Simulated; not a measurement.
Input (PBE0/6-31G*):

Input:
```yaml
crystal:
  periodic: [false, false, false]
  atoms:
    - {symbol: O, position_ang: [-1.04654174, -0.38868140, -0.00062933]}
    - {symbol: C, position_ang: [-0.01375265, 0.43909737, 0.00455308]}
    - {symbol: O, position_ang: [1.14788679, 0.22368781, -0.00139048]}
    - {symbol: H, position_ang: [-0.72824441, -1.31463559, -0.01116004]}
basis:
  gaussian:
    orbitals: 6-31G*
hamiltonian:
  xc: {name: PBE0}
magnetization: {spin_polarized: true, initial_magnetization: 1}
```

Output:

```
Functional definition: PBE0
integrals: 0.01 GiB planned
430 factors; integrals over basis functions are off by at most 7.8e-4 eV
mean field: 0.13 GiB planned
mean field evaluation 1: about -5136.6908 eV, gradient 3.1e1 eV
mean field evaluation 2: about -5131.0362 eV, gradient 5.1e1 eV
mean field evaluation 4: about -5139.8533 eV, gradient 2.6e0 eV
mean field evaluation 8: about -5139.8766 eV, gradient 5.1e-2 eV
mean field evaluation 16: about -5139.8767 eV, gradient 8.8e-5 eV
mean field -5139.87669682 eV, -188.8869846746 hartree, gradient 8.8e-5 eV, S^2 0.753204; 0 other end points of the search recorded, 0 dependent functions left out
reference -5139.87670702 eV, -188.8869850493 hartree; 12, 11 occupied and 35, 36 virtual orbitals, 430 factors
Total energy: -5139.87670702 eV, -188.8869850493 hartree
```

It need not be the lowest isomer of its formula.
